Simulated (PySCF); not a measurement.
Species: 2-chlorothiophene, C4H3ClS.
Z-matrix (Å and degrees, PBE0-D3(BJ)/def2-TZVP geometry), rows numbered from 1:
```
Cl
C   1  1.7053
C   2  1.3623  1  127.12
C   3  1.4171  2  111.66  1   179.92
C   4  1.3622  3  112.92  2    -0.05
S   5  1.7085  4  111.71  3     0.04
H   3  1.0808  2  123.20  1    -0.03
H   4  1.0816  3  123.70  2   179.97
H   5  1.0790  4  128.32  3   179.82
```

Level: wB97X-D/pcSseg-2 in PySCF, non-relativistic, on one gas-phase PBE0-D3(BJ)/def2-TZVP geometry that isn't relaxed in the solvent. The solvent is an IEF-PCM continuum (van der Waals radii × 1.2). Only the electrostatic response of the medium enters.

Gas phase at wB97X-D/pcSseg-2: HOMO -8.58 eV, LUMO 0.97 eV, dipole 1.65 D.

Problem. What does the continuum do to the energy, the frontier levels and the dipole at wB97X-D/pcSseg-2 in chloroform?

Solution. 
```tsv
solvent	ε	E(solvent) − E(gas) (kcal/mol)	polarisation term (kcal/mol)	distortion of the solute (kcal/mol)	HOMO (eV)	LUMO (eV)	dipole (D)
chloroform	4.711	-1.79	-1.97	0.18	-8.54	1.02	2.06
```

Polarisation term: ½ Σ q·V over the induced surface charges. Distortion: the rise of the solute's own energy as its density leaves the gas-phase optimum.

Problem. Which radius a makes the point-dipole formula ΔE = −[(ε − 1)/(2ε + 1)]·μ²/a³ give the value in chloroform, with the gas-phase dipole?

Solution. μ = 0.647 au and |ΔE| = 0.00286 Eh give a = 1.98 Å; the farthest nucleus lies 2.97 Å from the centroid of the nuclei, so such a sphere wouldn't even hold the nuclei. The formula assumes a rigid point dipole at the centre of a sphere.

The run took 72 s of wall time on an Arm Neoverse N1 with one thread, no GPU, shared host with 64 logical CPUs at a one-minute load of 54, and the process peaked at 1.2 GiB of memory. This is the whole shielding run at wB97X-D/pcSseg-2 in chloroform, SCF included.

The pairwise dispersion term of wB97X-D wasn't added to the energies; at a given geometry it leaves orbitals and properties as they are.
